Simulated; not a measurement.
# What a trial cell of NbZn3 relaxes into

Computed with an electronic-structure code, DFT PBE, scalar-relativistic, plane waves, PAW. Cutoff 420 eV, Γ-centred k mesh, Gaussian smearing, no spin polarisation in the final step.

The start puts NbZn3 on the A15 structure type (Pm-3n, No. 223), with Nb in place of Si, Zn in place of Cr, at a guessed volume.

```
CELL_PARAMETERS angstrom
4.98781 0.00000 0.00000
0.00000 4.98781 0.00000
0.00000 0.00000 4.98781
ATOMIC_POSITIONS crystal
Nb 0.00000 0.00000 0.00000
Nb 0.50000 0.50000 0.50000
Zn 0.00000 0.50000 0.25000
Zn 0.00000 0.50000 0.75000
Zn 0.25000 0.00000 0.50000
Zn 0.75000 0.00000 0.50000
Zn 0.50000 0.75000 0.00000
Zn 0.50000 0.25000 0.00000
```

Cell and atoms relax at zero pressure; the relaxation can't lower the symmetry of the start. After a coarse first stage the cell is made exact in the group found at 0.06 Å.

The zero of energy is the elements' standard structures at the same level; no fitted shifts are applied.

**Question.** Describe the relaxed structure.

**Answer.** It keeps Pm-3n (No. 223). The result has the A15 structure. Conventional cell: a = 5.057 Å. Around Nb lie 12 Zn at 2.83 Å; Zn has 2 Zn at 2.53 Å, 4 Nb at 2.83 Å and 8 Zn at 3.10 Å.

```xyz
8
Lattice="5.0569 0.0000 0.0000 0.0000 5.0569 0.0000 0.0000 0.0000 5.0569" Properties=species:S:1:pos:R:3 pbc="T T T"
Nb    0.0000    0.0000    0.0000
Nb    2.5284    2.5284    2.5284
Zn    0.0000    2.5284    1.2642
Zn    0.0000    2.5284    3.7926
Zn    1.2642    0.0000    2.5284
Zn    3.7926    0.0000    2.5284
Zn    2.5284    3.7926    0.0000
Zn    2.5284    1.2642    0.0000
```

**Question.** What are its volume, energy, density and gap?

**Answer.** The volume per atom is 16.16 Å³ and the density is 7.42 g/cm³. The energy over the elements is 0.29 eV/atom and the gap on the 8×8×8 mesh is 0 eV (a metal).

The final run used a 8×8×8 mesh on its 8-atom cell and 0.10 eV smearing. The k mesh leaves about 4 meV/atom of noise in metals. Symmetry constrained the relaxation, so the result can be a saddle point. The steps took of the order of 100 core-seconds in all.

Cost: 3 runs of about 1.6 core-minutes in all, on Intel Xeon Platinum 8375C (Ice Lake) (shared hosts).